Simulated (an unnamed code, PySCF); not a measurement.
Gas-phase enthalpy of formation at 298 K, by the atomisation route, of C/C=C/C (SMILES; C4H8). Geometries: B3LYP-D3(BJ)/def2-TZVP minima from the unnamed code. Cores are frozen in the correlated levels unless marked. Open shells are spin-unrestricted. No spin-orbit coupling. Non-relativistic. CBS marks a two-point X^-3 extrapolation of the correlation energy; Hartree-Fock from the larger set. [CCSD(T)-MP2]/basis is that difference in the basis named. Thermal terms are rigid-rotor harmonic-oscillator values from B3LYP-D3(BJ) frequencies (PySCF) at 298.15 K and 1 atm. 1 Eh = 627.5095 kcal/mol.

| species | count | E, RI-MP2/CBS(aug-cc-pVTZ,aug-cc-pVQZ)+[CCSD(T)-MP2]/aug-cc-pVTZ (unnamed code) (Eh) | E, PBE/def2-TZVPD (unnamed code) (Eh) | measured ΔHf at 0 K (kcal/mol) | H(298) - H(0) of the element (kcal/mol) |
|---|---|---|---|---|---|
| C/C=C/C | 1 | -157.00846 | -157.05231 | - | - |
| C atom | 4 | -37.79159 | -37.79605 | 169.98 | 0.25 |
| H atom | 8 | -0.49995 | -0.49962 | 51.63 | 1.01 |

Molecule: zero-point energy 67.51, H(298) - H(0) 4.03 kcal/mol. The route leaves out scalar relativity and anharmonic zero-point terms, the atoms' spin-orbit terms, and in the frozen-core level the core correlation. Atomic data: G2/97 table in ASE.

Measured: -2.7 kcal/mol (Active Thermochemical Tables 1.112 (ions: stationary electron), as tabulated in the package chemicals).

### Question
Work out De, D0 and ΔHf at 0 and 298 K at both levels, and their errors against the measured value.

### Answer

The atoms' values sum to 1092.96 (0 K) and 9.08 (thermal), in kcal/mol.
- RI-MP2/CBS(aug-cc-pVTZ,aug-cc-pVQZ)+[CCSD(T)-MP2]/aug-cc-pVTZ: De = 1156.19; D0 = 1156.19 - 67.51 = 1088.68; ΔHf(0 K) = 1092.96 - 1088.68 = 4.28; ΔHf(298 K) = 4.28 + 4.03 - 9.08 = -0.77; error +1.9.
- PBE/def2-TZVPD: De = 1174.16; D0 = 1174.16 - 67.51 = 1106.65; ΔHf(0 K) = 1092.96 - 1106.65 = -13.69; ΔHf(298 K) = -13.69 + 4.03 - 9.08 = -18.74; error -16.0.
